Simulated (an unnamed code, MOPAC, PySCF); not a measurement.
Complex: HF (SMILES F) (first 2 atoms) with HF (SMILES F); geometry from B3LYP-D3(BJ)/def2-TZVP, rigid monomers moved along the line of their centres of mass till H2···F3 is 2.08 Å.
(charge 0, multiplicity 1):
```xyz
4

F     -0.0844     0.7166    -0.1492
H     -0.0478     0.5509     0.7670
F      0.4032    -0.1472     2.6690
H      1.0781    -0.7840     2.6664
```

Monomers are frozen at their geometry in the pair; levels with a basis set take the counterpoise correction. Rows marked so take none.

Cores are frozen in the correlated methods. CBS(a, b) extrapolates the correlation energy as X⁻³ and adds the Hartree–Fock energy of set b. Rows in 3-21G, 6-311+G**, 6-31G*, STO-3G carry no dispersion term and start afresh at each structure (6-31G* with six Cartesian d functions). The state that PM3, PM6, PM7 reach isn't checked; PM7 holds dispersion and hydrogen-bond terms.

Codes used: unnamed code (Gaussian orbitals); MOPAC for PM3, PM6, PM7 (differences of heats of formation); PySCF for 3-21G rows, 6-311+G** rows, 6-31G* rows, STO-3G rows, the dispersion terms. Each number belongs to the level named beside it.

Other levels give for the interaction energy: PBE/def2-TZVPPD -179.2; B3LYP/def2-TZVPPD -169.9; B3LYP-D3(BJ)/def2-TZVPPD -183.9; wB97M-V/def2-TZVPPD -179.8; CCSD(T)/CBS(aug-cc-pVTZ, aug-cc-pVQZ) -180.9 meV.

Common cheap choices:

| level | interaction energy (meV) | less -180.9 (CCSD(T)/CBS(aug-cc-pVTZ, aug-cc-pVQZ)) |
|---|---|---|
| PM3 | -91.0 | 89.9 |
| PM6 | 56.4 | 237.4 |
| PM7 | 85.9 | 266.9 |
| HF/STO-3G (no counterpoise) | -132.5 | 48.5 |
| HF/3-21G (no counterpoise) | -374.9 | -194.0 |
| HF/6-31G* | -188.1 | -7.1 |
| HF/6-31G* (no counterpoise) | -244.4 | -63.4 |
| B3LYP/6-311+G** (no counterpoise) | -195.8 | -14.9 |

The unnamed code is a first-principles code.
